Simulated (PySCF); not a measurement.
SiF4, SMILES F[Si](F)(F)F. Heavy atoms are numbered as in [F:1][Si:2]([F:3])([F:4])[F:5].

Geometry optimised at ωB97X-D3(BJ)/def2-SVP. The isomer is the one that the SMILES or the coordinates give; other isomers of the formula were not compared.

Method: PBE/def2-TZVP in PySCF.

Atomic charges (e), one atom of each kind:

```tsv
atom	meta-Löwdin	IAO
F1	-0.45	-0.49
Si2	1.81	1.96
```

Question: Give the Mayer and Wiberg (Löwdin basis) orders of the bonds. (An estimate is asked for; the answer gives what the named calculation found.)

Answer: 
```
bond    Mayer  Wiberg
------  -----  ------
F1–Si2   1.22    1.79
Si2–F3   1.22    1.79
Si2–F4   1.22    1.79
Si2–F5   1.22    1.79
```
